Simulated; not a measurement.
Results of BLYP (plane waves, PAW) for rock-salt MgSe.

Run with plane-wave cutoff 520 eV, 10×10×10 k mesh, Fermi–Dirac smearing 0.01 eV, scalar-relativistic PAW data made under PBE.

The cell has the measured lattice: a = b = c = 5.4600 Å, α = β = γ = 90.00°.

Q: Estimate the band gap, smallest direct gap on the k points sampled and width of the whole s-p valence band that the calculation returns.

A: 
- band gap = 1.88 eV (indirect)
- smallest direct gap on the k points sampled = 2.71 eV
- width of the whole s-p valence band = 12.90 eV

Note: cell and atoms aren't relaxed at this level (pressure 4.1 GPa).

Spin–orbit coupling is not included.

Cost on a shared machine: very roughly 8 core-seconds.

The program is an electronic-structure code.
